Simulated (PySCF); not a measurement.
# doublet C2H7P+: levels of theory compared

Wanted: a comparison of 4 runs (U-revPBE/6-311+G**, UBLYP/6-311+G**, UPBE/6-311+G**, USVWN5/6-311+G**) of doublet C2H7P+. The job is set up through a Python script.

Program for the calculation: PySCF 2.14.0.

2 further runs of the same task are left out: 2 set aside as unsound or not needed.

### 1 The structure to begin with

The species is C2H7P+ (10 atoms), meant as a doublet with charge +1. As SMILES of the parent species, `CPC`. Geometry: relaxed at PBE0-D4/def2-TZVP. That shape belongs to the parent species and isn't relaxed for this state.

Bond lengths: C1–P2 1.844 Å, P2–C3 1.844 Å, C1–H4 1.092 Å, C1–H5 1.092 Å, C1–H6 1.092 Å, P2–H7 1.422 Å, C3–H8 1.092 Å, C3–H9 1.092 Å, C3–H10 1.092 Å. Some angles: C1–P2–C3 100.2°, C1–P2–H7 97.1°, C3–P2–H7 97.1°, P2–C1–H4 113.1°, P2–C1–H5 109.3°, P2–C1–H6 108.8°, P2–C3–H8 108.8°, P2–C3–H9 109.3°, P2–C3–H10 113.1°, H4–C1–H5 109.1°.

### 2 The energy at U-revPBE/6-311+G(d,p) (run 1)

Contents of input.py:

```python
from pyscf import gto, dft

mol = gto.M(
    atom='''
C   -0.939890   0.562750  -0.912230
P    0.641740   0.851990  -0.010090
C    0.649850  -0.610720   1.112180
H   -1.045210  -0.461770  -1.274720
H   -1.003490   1.248870  -1.759000
H   -1.773550   0.787080  -0.243020
H    1.509100   0.316840  -1.001430
H   -0.090800  -0.454900   1.899770
H    1.627440  -0.693200   1.591080
H    0.424820  -1.546950   0.597430
''',
    spin=1,
    basis='6-311+g**',
    max_memory=1860,
    verbose=4,
    charge=1,
)

myscf = dft.UKS(mol, xc='revpbe')
myscf.conv_tol = 1e-10
myscf.grids.level = 5
myscf.kernel()
if not myscf.converged:
    myscf = myscf.newton().run(myscf.mo_coeff, myscf.mo_occ)

e_final = myscf.e_tot
print('Final energy', e_final)
```

Started as:

```bash
$ OMP_NUM_THREADS=1 python input.py
```

Standard output:

```text
PySCF version 2.14.0

[... 61 lines left out ...]
WARN: HOMO -0.266295460025089 >= LUMO -0.266295460025092
[... 46 lines left out ...]
converged SCF energy = -421.389760258127  <S^2> = 0.75223261  2S+1 = 2.0022314
Final energy -421.38976025812667
```

Run time: 42 s. Hardware: 1 thread of Arm Neoverse V2, shared host; peak memory 0.65 GiB.

### 3 The energy at UBLYP/6-311+G(d,p) (run 2)

Contents of run.py:

```python
from pyscf import gto, dft

mol = gto.Mole()
mol.atom = '''
C     -0.939890     0.562750    -0.912230
P      0.641740     0.851990    -0.010090
C      0.649850    -0.610720     1.112180
H     -1.045210    -0.461770    -1.274720
H     -1.003490     1.248870    -1.759000
H     -1.773550     0.787080    -0.243020
H      1.509100     0.316840    -1.001430
H     -0.090800    -0.454900     1.899770
H      1.627440    -0.693200     1.591080
H      0.424820    -1.546950     0.597430
'''
mol.verbose = 3
mol.max_memory = 1860
mol.charge = 1
mol.spin = 1
mol.basis = '6-311+g**'
mol.build()

myscf = dft.UKS(mol)
myscf.xc = 'blyp'
myscf.conv_tol = 1e-10
myscf.grids.level = 5
myscf.kernel()
if not myscf.converged:
    myscf = myscf.newton().run(myscf.mo_coeff, myscf.mo_occ)

e_final = myscf.e_tot
print('E = %.10f Eh' % e_final)
```

Started as:

```bash
$ OMP_NUM_THREADS=1 python run.py
```

Standard output:

```text
WARN: HOMO -0.468179013936913 >= LUMO -0.467537174581037

converged SCF energy = -421.422308621913  <S^2> = 0.75147153  2S+1 = 2.001471
E = -421.4223086219 Eh
```

Wall time 42 s (1 thread of Arm Neoverse V2, shared host); peak memory 0.64 GiB.

### 4 The energy at UPBE/6-311+G(d,p) (run 3)

Contents of input.py:

```python
from pyscf import gto, dft

mol = gto.M(
    atom='''
C       -0.939890       0.562750      -0.912230
P        0.641740       0.851990      -0.010090
C        0.649850      -0.610720       1.112180
H       -1.045210      -0.461770      -1.274720
H       -1.003490       1.248870      -1.759000
H       -1.773550       0.787080      -0.243020
H        1.509100       0.316840      -1.001430
H       -0.090800      -0.454900       1.899770
H        1.627440      -0.693200       1.591080
H        0.424820      -1.546950       0.597430
''',
    verbose=4,
    basis='6-311+g**',
    charge=1,
    max_memory=1860,
    spin=1,
)

ks = dft.UKS(mol)
ks.xc = 'pbe'
ks.grids.level = 5
ks.conv_tol = 1e-10
ks.kernel()
if not ks.converged:
    ks = ks.newton().run(ks.mo_coeff, ks.mo_occ)

e_tot = ks.e_tot
print('E = %.10f Eh' % e_tot)
```

Started as:

```bash
$ OMP_NUM_THREADS=1 python input.py
```

Standard output:

```text
PySCF version 2.14.0

[... 62 lines left out ...]
WARN: HOMO -0.267347781746938 >= LUMO -0.26734778174693
[... 46 lines left out ...]
converged SCF energy = -421.197268620427  <S^2> = 0.75198066  2S+1 = 2.0019797
E = -421.1972686204 Eh
```

Wall time 42 s (1 thread of Arm Neoverse V2, shared host); peak memory 0.65 GiB.

### 5 The energy at USVWN5/6-311+G(d,p) (run 4)

Contents of job.py:

```python
from pyscf import gto, dft

mol = gto.M(
    atom=[
    ('C', (-0.939890, 0.562750, -0.912230)),
    ('P', (0.641740, 0.851990, -0.010090)),
    ('C', (0.649850, -0.610720, 1.112180)),
    ('H', (-1.045210, -0.461770, -1.274720)),
    ('H', (-1.003490, 1.248870, -1.759000)),
    ('H', (-1.773550, 0.787080, -0.243020)),
    ('H', (1.509100, 0.316840, -1.001430)),
    ('H', (-0.090800, -0.454900, 1.899770)),
    ('H', (1.627440, -0.693200, 1.591080)),
    ('H', (0.424820, -1.546950, 0.597430)),
],
    basis='6-311+g**',
    charge=1,
    max_memory=1860,
    verbose=3,
    spin=1,
)

mf = dft.UKS(mol, xc='svwn')
mf.conv_tol = 1e-10
mf.grids.level = 5
mf.kernel()
if not mf.converged:
    mf = mf.newton().run(mf.mo_coeff, mf.mo_occ)

e_tot = mf.e_tot
print('Final energy', e_tot)
```

Started as:

```bash
$ OMP_NUM_THREADS=1 python job.py
```

Standard output:

```text
WARN: HOMO -0.471934686044321 >= LUMO -0.471477645989656

converged SCF energy = -419.432772927086  <S^2> = 0.75124055  2S+1 = 2.0012402
Final energy -419.43277292708603
```

Run time: 32 s. Hardware: 1 thread of Arm Neoverse V2, shared host; peak memory 0.45 GiB.

### 6 All runs side by side

```
run               level  energy (Eh)  HOMO energy (eV)  LUMO energy (eV)   ⟨S²⟩  wall time
  1  U-revPBE/6-311+G**  -421.389760            -13.67            -11.95  0.752       42 s
  2     UBLYP/6-311+G**  -421.422309            -13.48            -12.08  0.751       42 s
  3      UPBE/6-311+G**  -421.197269            -13.66            -12.05  0.752       42 s
  4    USVWN5/6-311+G**  -419.432773            -13.55            -12.37  0.751       32 s
```

### 7 Outcome

| quantity | value |
| --- | --- |
| run 4: total energy | -419.43277 Eh |
| run 4: HOMO energy (highest over α and β) | -13.55 eV |
| run 4: LUMO energy (lowest over α and β) | -12.37 eV |
| run 4: ⟨S²⟩ | 0.751 |

What this shows: Totals of different functionals can't be ranked against each other. All runs together took 2.6 min, the longest 42 s.
